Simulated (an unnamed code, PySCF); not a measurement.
Species: C₃H₅O₂ (charge 0, doublet). It need not be the lowest isomer of its formula. SMILES: [CH2]CC(=O)O
Structure (B3LYP-D3(BJ)/def2-TZVP (unnamed code) minimum search):
```
C
H 1 1.0991
H 1 1.0991 2 103.74
C 1 1.4798 2 112.06 3 121.08
H 4 1.0788 1 120.34 2 121.92
H 4 1.0797 5 119.82 1 180.00
C 1 1.5104 2 107.18 3 -113.20
O 7 1.2016 1 126.37 2 -124.58
O 7 1.3544 8 122.59 1 -180.00
H 9 0.9699 7 106.97 8 0.00
```
Charge 0, spin multiplicity 2.


Quantity: enthalpy of formation at 298 K (from the atomisation energy, B3LYP-D3(BJ)/def2-TZVP harmonic zero-point and thermal terms from PySCF, and the atoms' enthalpies of formation in the G2/97 table; no spin-orbit terms, and no core term in the frozen-core levels), in kcal/mol. Valence correlation only, unless marked. UHF or UKS for open shells. Spin-orbit coupling is left out. No relativistic terms. The coupled-cluster limit lacks core correlation, which all-electron functionals hold. CBS(X,Y): correlation extrapolated as X^-3; Hartree-Fock from the larger set. [CCSD(T)-MP2]/basis is that difference in the basis named.

```json
[
 {"level": "HF/6-31G*", "program": "unnamed code", "enthalpy of formation at 298 K (kcal/mol)": "232.7"},
 {"level": "HF-D3(BJ)/def2-TZVPD", "program": "PySCF + dftd3", "enthalpy of formation at 298 K (kcal/mol)": "194.3"},
 {"level": "SVWN5/def2-TZVPD", "program": "unnamed code", "enthalpy of formation at 298 K (kcal/mol)": "-225.2"},
 {"level": "PBE0-D3(BJ)/def2-TZVP", "program": "unnamed code + dftd3", "enthalpy of formation at 298 K (kcal/mol)": "-66.5"},
 {"level": "PBE0/def2-TZVP", "program": "unnamed code", "enthalpy of formation at 298 K (kcal/mol)": "-63.2"},
 {"level": "HSE06/def2-TZVPD", "program": "unnamed code", "enthalpy of formation at 298 K (kcal/mol)": "-64.5"},
 {"level": "RI-MP2/CBS(cc-pVTZ,cc-pVQZ)+[CCSD(T)-MP2]/cc-pVTZ", "program": "unnamed code", "enthalpy of formation at 298 K (kcal/mol)": "-57.5"}
]
```
